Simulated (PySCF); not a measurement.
# One shape, several levels: CF3 (trifluoromethyl radical)

Aim: a comparison of 5 runs (UBHLYP/def2-SVPD, UBLYP/def2-SVPD, UM06-2X/def2-SVPD, UPBE0/def2-SVPD, USVWN5/def2-SVPD) of CF3 (trifluoromethyl radical). The job is set up through a Python script.

Program for the calculation: PySCF 2.14.0.

4 further runs of the same task are left out: 4 set aside as unsound or not needed. Runs told in other sessions of the task aren't counted.

### 1 The structure to begin with

The species is CF3 (4 atoms), meant as a doublet with charge 0. As SMILES, `F[C](F)F`. One bond was lengthened or shortened from a relaxed shape.

Bond lengths: F1–C2 1.510 Å, C2–F3 1.313 Å, C2–F4 1.313 Å. Angles: F1–C2–F3 111.4°, F1–C2–F4 111.4°, F3–C2–F4 111.4°.

### 2 A single-point energy at UBHLYP/def2-SVPD (run 1)

start.xyz

```xyz
4
CF3
F     -1.405656     0.037557     0.348194
C     -0.039500    -0.059500    -0.286700
F      0.658900    -1.044900     0.227300
F      0.608100     1.079500    -0.205900
```

input.py

```python
from pyscf import gto, dft

mol = gto.M(
    atom='start.xyz',
    max_memory=1860,
    basis='def2-svpd',
    spin=1,
    verbose=4,
    charge=0,
)

calc0 = dft.UKS(mol)
calc0.xc = 'bhandhlyp'
calc0.grids.level = 5
calc0.conv_tol = 1e-10
calc0.kernel()
if not calc0.converged:
    calc0 = calc0.newton().run(calc0.mo_coeff, calc0.mo_occ)

etot = calc0.e_tot
print('E(%s) = %.9f' % ('BHLYP', etot))
```

Command:

```sh
$ OMP_NUM_THREADS=1 python input.py
```

Output:

```text
PySCF version 2.14.0

[... 53 lines left out ...]
WARN: HOMO -0.169289610122176 >= LUMO -0.169289610122178
[... 54 lines left out ...]
converged SCF energy = -337.169738981646  <S^2> = 0.75319654  2S+1 = 2.003194
E(BHLYP) = -337.169738982
```

Run time: 14 s. Hardware: 1 thread of Intel Xeon 6975P-C (Granite Rapids), shared host; peak memory 0.44 GiB.

### 3 The energy at UBLYP/def2-SVPD (run 2)

job.py

```python
from pyscf import gto, dft

mol = gto.Mole()
mol.atom = 'F -1.405656 0.037557 0.348194; C -0.039500 -0.059500 -0.286700; F 0.658900 -1.044900 0.227300; F 0.608100 1.079500 -0.205900'
mol.basis = 'def2-svpd'
mol.max_memory = 1860
mol.charge = 0
mol.spin = 1
mol.verbose = 3
mol.build()

ks = dft.UKS(mol)
ks.xc = 'blyp'
ks.conv_tol = 1e-10
ks.grids.level = 5
ks.kernel()
if not ks.converged:
    ks = ks.newton().run(ks.mo_coeff, ks.mo_occ)

e_final = ks.e_tot
print('E(%s) = %.9f' % ('BLYP', e_final))
```

Command:

```sh
$ OMP_NUM_THREADS=1 python job.py
```

Output:

```text
WARN: HOMO -0.173035344166324 >= LUMO -0.173035344166326

converged SCF energy = -337.291873799186  <S^2> = 0.75136917  2S+1 = 2.0013687
E(BLYP) = -337.291873799
```

Wall time 12 s (1 thread of Intel Xeon 6975P-C (Granite Rapids), shared host); peak memory 0.45 GiB.

Run 3 isn't shown in full; the table further down has it.

### 4 A single-point energy at UPBE0/def2-SVPD (run 4)

run.py

```python
from pyscf import gto, dft

system = gto.Mole()
system.atom = 'F -1.405656 0.037557 0.348194; C -0.039500 -0.059500 -0.286700; F 0.658900 -1.044900 0.227300; F 0.608100 1.079500 -0.205900'
system.basis = 'def2-svpd'
system.spin = 1
system.max_memory = 1860
system.verbose = 3
system.build()

mf = dft.UKS(system, xc='pbe0')
mf.conv_tol = 1e-10
mf.grids.level = 5
mf.kernel()
if not mf.converged:
    mf = mf.newton().run(mf.mo_coeff, mf.mo_occ)

e_tot = mf.e_tot
print(f'total energy: {e_tot:.8f} hartree')
```

Command:

```sh
$ OMP_NUM_THREADS=1 python run.py
```

Output:

```text
converged SCF energy = -336.985874346211  <S^2> = 0.75206333  2S+1 = 2.0020623
total energy: -336.98587435 hartree
```

Run time: 13 s. Hardware: 1 thread of Intel Xeon 6975P-C (Granite Rapids), shared host; peak memory 0.45 GiB.

### 5 A single-point energy at USVWN5/def2-SVPD (run 5)

input.py

```python
from pyscf import gto, dft

mol = gto.Mole()
mol.atom = '''
F     -2.656305     0.070972     0.657991
C     -0.074644    -0.112439    -0.541784
F      1.245141    -1.974575     0.429535
F      1.149142     2.039959    -0.389095
'''
mol.unit = 'bohr'
mol.basis = 'def2-svpd'
mol.spin = 1
mol.max_memory = 1860
mol.charge = 0
mol.verbose = 3
mol.build()

ks = dft.UKS(mol, xc='svwn')
ks.grids.level = 5
ks.conv_tol = 1e-10
ks.kernel()
if not ks.converged:
    ks = ks.newton().run(ks.mo_coeff, ks.mo_occ)

energy = ks.e_tot
print('E = %.10f Eh' % energy)
```

Command:

```sh
$ OMP_NUM_THREADS=1 python input.py
```

Output:

```text
converged SCF energy = -335.08884534094  <S^2> = 0.75111944  2S+1 = 2.0011191
E = -335.0888453409 Eh
```

Wall time 6 s (1 thread of Intel Xeon 6975P-C (Granite Rapids), shared host); peak memory 0.3 GiB.

### 6 Overview of the runs

```tsv
run	level	energy (Eh)	dipole moment (D)	HOMO energy (eV)	LUMO energy (eV)	wall time
1	UBHLYP/def2-SVPD	-337.169739	1.14	-10.65	-2.22	14 s
2	UBLYP/def2-SVPD	-337.291874	1.02	-6.76	-4.58	12 s
3	UM06-2X/def2-SVPD	-337.190227	1.12	-10.25	-2.36	26 s
4	UPBE0/def2-SVPD	-336.985874	1.07	-8.77	-3.18	13 s
5	USVWN5/def2-SVPD	-335.088845	1.00	-6.84	-5.00	6 s
```

### 7 Summary of results

| quantity | value |
| --- | --- |
| run 5: total energy | -335.08885 Eh |
| run 5: dipole moment | 1.00 D |
| run 5: HOMO energy (highest over α and β) | -6.84 eV |
| run 5: LUMO energy (lowest over α and β) | -5.00 eV |
| run 5: ⟨S²⟩ | 0.751 |

What this shows: The dipole moment (its size) runs from 1.00 D (USVWN5/def2-SVPD) to 1.14 D (UBHLYP/def2-SVPD). Totals of different functionals can't be ranked against each other. All runs together took 70 s, the longest 26 s.
